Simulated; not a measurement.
For C (lonsdaleite, or hexagonal diamond; P6₃/mmc, No. 194, 4 atoms in the cell; start mp-47), PBEsol (plane waves, PAW) gives:

| Property | Result |
|---|---|
| lattice parameter a | 2.499 Å |
| c axis length | 4.161 Å |

What does HSE06 (PAW) give for the same quantities?


- lattice constant a: 2.493 Å (falls by 0.2 %)
- lattice parameter c: 4.150 Å (shrinks by 0.3 %)

Changes are worked out from the printed values.

Unless a cell is named, each level is at its own relaxed cell (PBEsol 5.63, HSE06 5.59 Å³/atom).

Caveats: the relaxation could not lower the start's symmetry, so the cell can be a saddle point above a distorted one (PBEsol, HSE06). The program's density-functional and Hartree–Fock values are scalar-relativistic unless marked +SOC, with PAW data made under PBE.

A start named mp-… is a Materials Project structure, which need not be a measured phase.
